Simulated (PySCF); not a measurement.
# CH5Si (SMILES C[SiH2]): levels of theory compared

Wanted: a comparison of 3 runs (U-r2SCAN/STO-3G, U-wB97X-V/STO-3G, UMP2/STO-3G) of CH5Si. Input form: a Python script.

The results are computed with PySCF 2.14.0.

2 further runs of the same task are left out: 2 set aside as unsound or not needed.

**1. The system as given**

CH5Si: 7 atoms, total charge 0, spin state doublet. As SMILES, `C[SiH2]`. The Si2–H7 distance was set to 4.173 Å, away from the relaxed value. At this shape a bond of the SMILES string is far longer than usual.

Bond lengths: C1–Si2 1.875 Å, C1–H3 1.094 Å, C1–H4 1.092 Å, C1–H5 1.092 Å, Si2–H6 1.491 Å. Angles: C1–Si2–H6 111.8°, Si2–C1–H3 110.5°, Si2–C1–H4 110.8°, Si2–C1–H5 110.8°, H3–C1–H4 108.1°, H3–C1–H5 108.2°, H4–C1–H5 108.3°.

**2. A single-point energy at U-r2SCAN/STO-3G (run 1)**

Contents of calc.py:

```python
from pyscf import gto, dft

mol = gto.M(
    atom=[
    ('C', (-2.416536, -1.582965, 1.247208)),
    ('Si', (-2.117736, 0.255035, 1.466008)),
    ('H', (-2.498736, -1.834665, 0.185408)),
    ('H', (-1.594736, -2.163065, 1.671508)),
    ('H', (-3.341036, -1.887465, 1.741508)),
    ('H', (-3.245436, 1.066635, 0.926308)),
    ('H', (1.450600, 1.468000, -0.326000)),
],
    basis='sto-3g',
    spin=1,
    max_memory=1860,
    charge=0,
    verbose=3,
)

mf = dft.UKS(mol, xc='r2scan')
mf.conv_tol = 1e-10
mf.grids.level = 5
mf.kernel()
if not mf.converged:
    mf = mf.newton().run(mf.mo_coeff, mf.mo_occ)

e_tot = mf.e_tot
print('Final energy', e_tot)
```

On the command line:

```sh
$ OMP_NUM_THREADS=1 python calc.py
```

The program printed:

```text
WARN: HOMO -0.16259971306086 >= LUMO -0.162599713060861

converged SCF energy = -326.4873427075  <S^2> = 0.75004429  2S+1 = 2.0000443
Final energy -326.48734270750026
```

Run time: 13 s. Hardware: 1 thread of Arm Neoverse V2, shared host; peak memory 0.24 GiB.

**3. The energy at U-wB97X-V/STO-3G (run 2)**

Contents of mol.xyz:

```xyz
7

C     -2.416536    -1.582965     1.247208
Si    -2.117736     0.255035     1.466008
H     -2.498736    -1.834665     0.185408
H     -1.594736    -2.163065     1.671508
H     -3.341036    -1.887465     1.741508
H     -3.245436     1.066635     0.926308
H      1.450600     1.468000    -0.326000
```

Contents of input.py:

```python
from pyscf import gto, dft

system = gto.Mole()
system.atom = 'mol.xyz'
system.spin = 1
system.max_memory = 1860
system.basis = 'sto-3g'
system.verbose = 3
system.charge = 0
system.build()

mf = dft.UKS(system)
mf.xc = 'wb97x-v'
mf.grids.level = 5
mf.conv_tol = 1e-10
mf.nlcgrids.level = 1
mf.kernel()
if not mf.converged:
    mf = mf.newton().run(mf.mo_coeff, mf.mo_occ)

e_final = mf.e_tot
print('E = %.10f Eh' % e_final)
```

On the command line:

```sh
$ OMP_NUM_THREADS=1 python input.py
```

The program printed:

```text
converged SCF energy = -326.487550474553  <S^2> = 0.75005918  2S+1 = 2.0000592
E = -326.4875504746 Eh
```

Wall time 40 s (1 thread of Arm Neoverse V2, shared host); peak memory 0.21 GiB.

**4. A single-point energy at UMP2/STO-3G (run 3)**

Contents of input.py:

```python
from pyscf import gto, scf, mp

mol = gto.M(
    atom='''
C     -2.416536    -1.582965     1.247208
Si    -2.117736     0.255035     1.466008
H     -2.498736    -1.834665     0.185408
H     -1.594736    -2.163065     1.671508
H     -3.341036    -1.887465     1.741508
H     -3.245436     1.066635     0.926308
H      1.450600     1.468000    -0.326000
''',
    basis='sto-3g',
    verbose=3,
    max_memory=1860,
    spin=1,
)

mf = scf.UHF(mol)
mf.conv_tol = 1e-10
mf.kernel()
if not mf.converged:
    mf = mf.newton().run(mf.mo_coeff, mf.mo_occ)

pt = mp.MP2(mf, frozen=6).run()
energy = pt.e_tot
print('Final energy', energy)
```

On the command line:

```sh
$ OMP_NUM_THREADS=1 python input.py
```

The program printed:

```text
converged SCF energy = -325.71668910931  <S^2> = 0.75000147  2S+1 = 2.0000015
E(UMP2) = -325.799736748835  E_corr = -0.0830476395245544
E(SCS-UMP2) = -325.810907156824  E_corr = -0.0942180475135582
Final energy -325.79973674883456
```

Run time: 0.65 s. Hardware: 1 thread of Arm Neoverse V2, shared host; peak memory 0.12 GiB.

**5. The series**

```
run             level  nlc grid  integration grid  energy (Eh)  dipole moment (D) of the reference  HOMO energy (eV)  LUMO energy (eV)  wall time
  1   U-r2SCAN/STO-3G         –                 5  -326.487343                                0.67             -1.39              0.75       13 s
  2  U-wB97X-V/STO-3G         1                 5  -326.487550                                0.65             -4.80              4.20       40 s
  3       UMP2/STO-3G         –                 –  -325.799737                                0.56             -5.19              6.29     0.65 s
```

**6. Summary of results**

| quantity | value |
| --- | --- |
| run 3: total energy | -325.79974 Eh |
| run 3: dipole moment (Hartree–Fock density) | 0.56 D |
| run 3: HOMO energy (Hartree–Fock orbitals) (highest over α and β) | -5.19 eV |
| run 3: LUMO energy (Hartree–Fock orbitals) (lowest over α and β) | 6.29 eV |
| run 3: correlation energy (6 core orbitals frozen) | -83.0 mEh |
| run 3: ⟨S²⟩ of the reference determinant | 0.750 |

**Reading.** Totals of different functionals can't be ranked against each other. In runs 1, 2, 3 the basis is minimal, so the values are rough. All runs together took 53 s, the longest 40 s.
